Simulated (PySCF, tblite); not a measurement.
Species: C₃H₈OP (charge -1).
SMILES with atom numbers: `[CH3:1][O:2][CH2:3][P-:4][CH3:5]` (hydrogens: H6, H7, H8 on C1; H9, H10 on C3; H11, H12, H13 on C5)

Structure optimised with GFN2-xTB, isolated species.

**Question.** List the bond lengths, angles and torsions at this level.

**Answer.** 
```tsv
bond	length (Å)
C1–O2	1.398
O2–C3	1.408
C3–P4	1.873
P4–C5	1.857
C1–H6, C1–H7	1.093
C1–H8	1.102
C3–H9	1.098
C3–H10	1.110
C5–H11, C5–H12, C5–H13	1.092
```

Bonds in one row agree within 0.01 Å and their mean is given. A selection of angles:
```tsv
angle	degrees
O2–C1–H6	110.2
O2–C1–H7	107.3
O2–C1–H8	110.9
H6–C1–H7	110.5
H6–C1–H8	108.4
C1–O2–C3	112.1
O2–C3–P4	115.9
O2–C3–H9	105.3
O2–C3–H10	109.5
P4–C3–H9	109.3
H9–C3–H10	107.7
C3–P4–C5	92.7
P4–C5–H11	107.1
P4–C5–H12	111.3
H11–C5–H12	109.0
```

Torsions: C1–O2–C3–P4 57° (synclinal); O2–C3–P4–C5 177° (antiperiplanar). The mirror-image conformer, all signs reversed, is as good.

P4 (phosphorus bonded to 2 C) is bent (angle 92.7°). Of the pairs four or more bonds apart, P4···H6 is among the closest relative to their van der Waals radii: 2.57 Å, 86 % of the sum of Bondi's values.

Point group: C1 (no symmetry element, even within 0.4 Å). Its GFN2-xTB frequencies are all real (lowest 43 cm⁻¹). 3 starts were optimised and ended at 0.00, 2.43 and 2.44 kcal/mol (GFN2-xTB); the lowest of these is shown.

The numbers are calculated, not measured.

Cost: one of the runs behind this, the PBE0/pcSseg-1 NMR shielding run (13 atoms in its input), needed 11 s of wall time on one thread (processor not recorded).
